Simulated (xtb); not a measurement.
# GFN2-xTB run of C5H7N (SMILES N[C@@]12C=C[C@@H]1C2)

What is the vertical singlet–triplet gap of C5H7N at GFN2-xTB? 

The calculation is run with xtb 6.7.1.

7 further runs of the same task are left out: 7 set aside as unsound or not needed.

### Step 1. The molecule

C5H7N: 13 atoms, total charge 0, spin state singlet. SMILES: `N[C@@]12C=C[C@@H]1C2`. The shape is that of a GFN2-xTB optimisation. This is one conformer, not always the lowest.

Bond lengths: N1–C2 1.416 Å, C2–C3 1.533 Å, C3–C4 1.331 Å, C2–C5 1.513 Å, C4–C5 1.514 Å, C2–C6 1.508 Å, C5–C6 1.510 Å, N1–H7 1.015 Å, N1–H8 1.015 Å, C3–H9 1.074 Å, C4–H10 1.074 Å, C5–H11 1.074 Å, C6–H12 1.081 Å, C6–H13 1.081 Å. Some angles: N1–C2–C3 129.7°, N1–C2–C5 128.6°, N1–C2–C6 121.4°, C3–C2–C5 86.4°, C3–C2–C6 106.8°, C5–C2–C6 60.0°, C2–C3–C4 92.8°, C3–C4–C5 94.1°, C2–C5–C4 86.7°, C2–C5–C6 59.9°.

### Step 2. Energy and forces at GFN2-xTB

struc.xyz reads:

```xyz
13
C5H7N
N     -1.01720000    -0.27543000    -1.54920000
C     -0.28834000     0.06216000    -0.38309000
C     -0.79395000     0.42789000     1.01663000
C      0.16138000    -0.27730000     1.61695000
C      0.79162000    -0.73247000     0.31784000
C      1.14928000     0.51247000    -0.45864000
H     -1.71693000    -0.98405000    -1.35431000
H     -1.47847000     0.53802000    -1.94376000
H     -1.57411000     1.08649000     1.35098000
H      0.47106000    -0.41355000     2.63607000
H      1.19328000    -1.70248000     0.09119000
H      1.63488000     0.35901000    -1.41228000
H      1.46749000     1.39923000     0.07163000
```

Started as:

```
$ xtb struc.xyz --json -c 0 --grad | tee run.log
```

Log:

```text
* xtb version 6.7.1
[...]
          :  # basis functions                  31          :
[...]
          :  # electrons                        32          :
[...]
          :  Hamiltonian                  GFN2-xTB          :
[...]
          :  net charge                          0          :
          :  unpaired electrons                  0          :
[...]
   *** convergence criteria satisfied after 11 iterations ***
[...]
         ::                     SUMMARY                     ::
         :::::::::::::::::::::::::::::::::::::::::::::::::::::
         :: total energy             -17.078612637897 Eh    ::
         :: gradient norm              0.000523282083 Eh/a0 ::
         :: HOMO-LUMO gap              3.810504021752 eV    ::
         ::.................................................::
         :: SCC energy               -17.345798553006 Eh    ::
         :: -> isotropic ES            0.011221298952 Eh    ::
         :: -> anisotropic ES          0.003862132301 Eh    ::
         :: -> anisotropic XC          0.013388271872 Eh    ::
         :: -> dispersion             -0.007708230176 Eh    ::
         :: repulsion energy           0.267185915109 Eh    ::
         :: add. restraining           0.000000000000 Eh    ::
         :: total charge              -0.000000000000 e     ::
         :::::::::::::::::::::::::::::::::::::::::::::::::::::
[...]
        16        2.0000           -0.3592183              -9.7748 (HOMO)
        17                         -0.2191848              -5.9643 (LUMO)
[...]
     #   Z          covCN         q      C6AA      α(0)
     1   7 N        2.629    -0.327    28.414     7.917
     2   6 C        4.169     0.076    19.237     6.229
     3   6 C        3.210    -0.065    28.947     8.759
     4   6 C        3.227    -0.039    28.148     8.618
     5   6 C        4.174    -0.044    21.264     6.549
     6   6 C        3.825    -0.064    21.713     6.631
     7   1 H        0.860     0.145     1.433     1.875
     8   1 H        0.860     0.146     1.432     1.874
     9   1 H        0.926     0.024     2.677     2.559
    10   1 H        0.926     0.028     2.618     2.530
    11   1 H        0.926     0.036     2.498     2.471
    12   1 H        0.926     0.049     2.333     2.389
    13   1 H        0.926     0.035     2.510     2.478
[...]
     #   Z sym  total        # sym  WBO       # sym  WBO       # sym  WBO
 ---------------------------------------------------------------------------
     1   7 N    3.044 --     2 C    1.042     7 H    0.960     8 H    0.957
     2   6 C    3.922 --     1 N    1.042     3 C    0.954     6 C    0.949
                             5 C    0.934
     3   6 C    3.978 --     4 C    1.934     9 H    0.970     2 C    0.954
     4   6 C    3.980 --     3 C    1.934     5 C    0.997    10 H    0.969
     5   6 C    3.926 --     4 C    0.997    11 H    0.969     6 C    0.956
                             2 C    0.934
     6   6 C    3.964 --    13 H    0.979    12 H    0.978     5 C    0.956
                             2 C    0.949
     7   1 H    0.979 --     1 N    0.960
     8   1 H    0.979 --     1 N    0.957
     9   1 H    0.999 --     3 C    0.970
    10   1 H    0.999 --     4 C    0.969
[...]
molecular dipole:
                 x           y           z       tot (Debye)
 q only:       -0.125       0.060      -0.140
   full:       -0.347       0.168       0.031       0.982
molecular quadrupole (traceless):
[...]
          | TOTAL ENERGY              -17.078612637897 Eh   |
          | GRADIENT NORM               0.000523282083 Eh/α |
          | HOMO-LUMO GAP               3.810504021752 eV   |
           -------------------------------------------------
[...]
```

Standard error:

```text
normal termination of xtb
```

Run time: 0.047 s. Hardware: 1 thread of AMD EPYC 9R14 (Zen 4), shared host.

### Step 3. The triplet, same level

coord reads:

```
$coord angs
    -1.0172000    -0.2754300    -1.5492000  N
    -0.2883400     0.0621600    -0.3830900  C
    -0.7939500     0.4278900     1.0166300  C
     0.1613800    -0.2773000     1.6169500  C
     0.7916200    -0.7324700     0.3178400  C
     1.1492800     0.5124700    -0.4586400  C
    -1.7169300    -0.9840500    -1.3543100  H
    -1.4784700     0.5380200    -1.9437600  H
    -1.5741100     1.0864900     1.3509800  H
     0.4710600    -0.4135500     2.6360700  H
     1.1932800    -1.7024800     0.0911900  H
     1.6348800     0.3590100    -1.4122800  H
     1.4674900     1.3992300     0.0716300  H
$end
```

Started as:

```
$ xtb coord --gfn 2 -c 0 -u 2 --grad > out.txt 2> xtb.err
```

Log, cut to the lines that bear on the results:

```text
* xtb version 6.7.1
[...]
          :  # basis functions                  31          :
[...]
          :  # electrons                        32          :
[...]
          :  Hamiltonian                  GFN2-xTB          :
[...]
          :  net charge                          0          :
          :  unpaired electrons                  2          :
[...]
   *** convergence criteria satisfied after 12 iterations ***
[...]
         ::                     SUMMARY                     ::
         :::::::::::::::::::::::::::::::::::::::::::::::::::::
         :: total energy             -16.929984459351 Eh    ::
         :: gradient norm              0.261444900321 Eh/a0 ::
         :: HOMO-LUMO gap              4.037542749664 eV    ::
         ::.................................................::
         :: SCC energy               -17.197170374460 Eh    ::
         :: -> isotropic ES            0.012779380551 Eh    ::
         :: -> anisotropic ES          0.003631115109 Eh    ::
         :: -> anisotropic XC          0.012128540794 Eh    ::
         :: -> dispersion             -0.007713536212 Eh    ::
         :: repulsion energy           0.267185915109 Eh    ::
         :: add. restraining           0.000000000000 Eh    ::
         :: total charge              -0.000000000000 e     ::
         :::::::::::::::::::::::::::::::::::::::::::::::::::::
[...]
        17        1.0000           -0.2039666              -5.5502 (HOMO)
        18                         -0.0555896              -1.5127 (LUMO)
[...]
molecular dipole:
                 x           y           z       tot (Debye)
 q only:       -0.119       0.000      -0.513
   full:       -0.353       0.040      -0.447       1.452
molecular quadrupole (traceless):
[...]
          | TOTAL ENERGY              -16.929984459351 Eh   |
          | GRADIENT NORM               0.261444900321 Eh/α |
          | HOMO-LUMO GAP               4.037542749664 eV   |
           -------------------------------------------------
[...]
```

Standard error:

```text
normal termination of xtb
```

It took 0.042 s on 1 thread of AMD EPYC 9R14 (Zen 4), shared host.

### Step 4. Summary of results

Level: GFN2-xTB.

```
                                        quantity          value
                           singlet: total energy   -17.07861 Eh
                          singlet: dipole moment         0.98 D
                            singlet: HOMO energy       -9.77 eV
                            singlet: LUMO energy       -5.96 eV
                          singlet: HOMO–LUMO gap        3.81 eV
                      singlet: dispersion energy  -20.24 kJ/mol
               singlet: largest force on an atom     0.016 eV/Å
         singlet: mean polarisability (D4 model)     60.9 bohr³
                           triplet: total energy   -16.92998 Eh
                          triplet: dipole moment         1.45 D
            triplet: HOMO energy (partly filled)       -5.55 eV
                            triplet: LUMO energy       -1.51 eV
                      triplet: dispersion energy  -20.25 kJ/mol
               triplet: largest force on an atom     8.970 eV/Å
         triplet: mean polarisability (D4 model)     61.0 bohr³
vertical energy of the triplet above the singlet       4.044 eV
```

The method runs without spin polarisation, so open shells lack the exchange term that lowers high spin: such gaps come out too high and can have the wrong sign. At this shape the triplet lies 4.04 eV (93 kcal/mol) above the singlet. Mulliken charges (singlet) run from -0.33 on N1 to +0.15 on H8. Mulliken charges (triplet) run from -0.32 on N1 to +0.16 on H8.
